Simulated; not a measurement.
# SiHO2 (quartet): from a generated start to a stationary point

Where does this start of SiHO2 (quartet) end when it is relaxed?

Computed with an electronic-structure code, Gaussian basis. Level: UKS PBE0/def2-TZVP.

## 1. The starting structure

4 atoms, charge 0, spin multiplicity 4.

Atoms are counted from 1 here; the program's logs count them from 0.

Bond lengths: O1–O2 1.291 Å, O2–Si3 1.774 Å, Si3–H4 1.450 Å. Angles: O1–O2–Si3 127.6°, O2–Si3–H4 96.5°.

The start was built by rule and, where that kept it together, relaxed with GFN2-xTB. Sticks and bond lists go by distance. 

## 2. Relaxation

Contents of in.yaml:

```yaml
crystal:
  periodic: [false, false, false]
  atoms:
    - {symbol: O, position_ang: [-1.620725, -0.147666, -0.010059]}
    - {symbol: O, position_ang: [-0.491653, 0.478190, 0.000205]}
    - {symbol: Si, position_ang: [1.136645, -0.225344, 0.005006]}
    - {symbol: H, position_ang: [1.858766, 1.032510, 0.016911]}
basis:
  gaussian: {orbitals: def2-TZVP}
magnetization: {spin_polarized: true, initial_magnetization: 3}
hamiltonian: {xc: pbe0}
relax: {f_tol: 0.004, max_steps: 80}
```

Command:

```sh
dft run in.yaml --threads 1 --pin off --events-out ev --progress --plain --max-ram 2176MiB
```

Q: Predict the outcome of this session. Wanted: energy gained; shift from the start; total energy; dipole moment; ⟨S²⟩.

The runs gave:

```
                  quantity           value
                     steps              16
             energy gained        0.251 eV
shift from the start (rms)         0.405 Å
              total energy  -11976.1257 eV
             dipole moment          0.59 D
                      ⟨S²⟩           3.760
```

What this shows: By distance, O1–Si3 formed. O1–Si3 went from 2.759 to 1.930 Å. No vibrations were run, so this is a stationary point, not a proven minimum, and this spin need not be the ground state's.

Timing: the PBE0/def2-TZVP run behind this (4 atoms in its input) took 79 s (wall time) on one thread of Arm Neoverse V1. The host was shared with other jobs. The program was a development build.
